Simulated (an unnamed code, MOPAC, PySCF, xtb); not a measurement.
Pair of molecules: NH3 (SMILES N) (first 4 atoms) with NH3 (SMILES N); geometry from B3LYP-D3(BJ)/def2-TZVP, rigid monomers moved along the line of their centres of mass till H2···N5 is 3.13 Å.
(charge 0, multiplicity 1):
```xyz
8

N     -0.2029    -0.0362     0.2507
H      0.0198     0.1317     1.2308
H      0.6132    -0.4550    -0.1813
H     -0.3397     0.8660    -0.1911
N     -0.0676     0.0904     4.3609
H     -0.8901    -0.4998     4.3039
H      0.6321    -0.4111     4.8958
H     -0.3207     0.9176     4.8891
```

```csv
level,interaction energy (kcal/mol),"minus CCSD(T)/CBS(aug-cc-pVDZ, aug-cc-pVTZ)",cost
AM1,-0.77,0.93,-
GFN1-xTB,-0.74,0.96,-
GFN2-xTB,-1.22,0.48,-
HF/aug-cc-pVDZ,-1.36,0.34,-
HF/aug-cc-pVTZ,-1.35,0.35,-
PBE/def2-TZVPPD,-1.65,0.05,×1
PBE-D3(BJ)/def2-TZVPPD,-1.88,-0.17,×1
PBE-D4/def2-TZVPPD,-1.88,-0.18,×1
BP86/6-31G* (no counterpoise),-2.22,-0.52,-
B3LYP/6-31G*,-1.70,0.00,-
B3LYP/6-31G* (no counterpoise),-2.42,-0.72,-
B3LYP/6-311+G** (no counterpoise),-1.69,0.01,-
M06-2X/6-31G* (no counterpoise),-2.45,-0.75,-
wB97X-V/def2-TZVPPD,-1.73,-0.02,×3
MP2/aug-cc-pVTZ,-1.68,0.02,-
SCS-MP2/aug-cc-pVTZ,-1.58,0.13,-
CCSD/aug-cc-pVDZ,-1.59,0.11,-
CCSD/aug-cc-pVTZ,-1.62,0.08,-
CCSD(T)/aug-cc-pVTZ,-1.68,0.02,×80*
"CCSD(T)/CBS(aug-cc-pVDZ, aug-cc-pVTZ)",-1.70,0.00,×80*
```

 The comparison column counts from a level with limits of its own.

The rows run from -2.45 (M06-2X/6-31G* (no counterpoise)) to -0.74 kcal/mol (GFN1-xTB). In aug-cc-pVTZ the value moves HF -1.35, MP2 -1.68, CCSD -1.62, CCSD(T) -1.68, a shift of -0.33 from HF to CCSD(T). The dispersion term adds -0.23 in PBE-D3(BJ), -0.23 in PBE-D4.

Monomers are frozen at their geometry in the pair; levels with a basis set take the counterpoise correction. Rows marked so take none.

Correlated levels freeze the cores. CBS: X⁻³ extrapolation of the correlation energy, Hartree–Fock from the larger set. Rows in 6-311+G**, 6-31G* carry no dispersion term and start afresh at each structure (6-31G* with six Cartesian d functions). The state reached by AM1 isn't checked.

Programs: unnamed code (Gaussian orbitals); MOPAC for AM1 (differences of heats of formation); PySCF for 6-311+G** rows, 6-31G* rows, the dispersion terms; xtb for the GFN methods. Values without a source in brackets are computed.

Costs are rough ratios of core time to PBE/def2-TZVPPD (about 1.3 s over the structures, on one shared machine); a dash marks a level with no comparable run of its own. A star marks coupled-cluster runs past 200 virtual orbitals, where the program's memory plan changes under this machine's limit, so their costs aren't comparable with smaller runs.

The unnamed code is a first-principles code.
